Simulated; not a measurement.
Input:

Input:
```yaml
crystal:
  periodic: [false, false, false]
  atoms:
    - {symbol: O, position_ang: [0.04506196, -0.76326742, -0.00033480]}
    - {symbol: C, position_ang: [0.02554004, 0.62401008, 0.00008452]}
    - {symbol: C, position_ang: [1.39881450, -1.38514142, -0.00460205]}
    - {symbol: C, position_ang: [-1.41891819, 1.12299125, 0.00459498]}
    - {symbol: H, position_ang: [0.56425370, 1.02806812, 0.88086636]}
    - {symbol: H, position_ang: [0.55890179, 1.02852619, -0.88373893]}
    - {symbol: H, position_ang: [1.91752030, -0.92164996, -0.88283989]}
    - {symbol: H, position_ang: [1.92283869, -0.92210516, 0.87071378]}
    - {symbol: H, position_ang: [-1.94842248, 0.75240963, -0.87706723]}
    - {symbol: H, position_ang: [-1.94306535, 0.75195111, 0.88926030]}
    - {symbol: H, position_ang: [-1.46514037, 2.21777999, 0.00501936]}
basis:
  gaussian:
    orbitals: def2-TZVPD
hamiltonian:
  xc: {name: wB97M-V}
total_charge: -1
output: {forces: true}
```

Problem. What final total energy does it print?

Solution. -193.64984 Eh (wB97M-V/def2-TZVPD). The basis has 214 functions. The run takes very roughly 25 core-seconds.

It need not be the lowest isomer of its formula. Whether it binds its extra electron was not tested at this geometry.
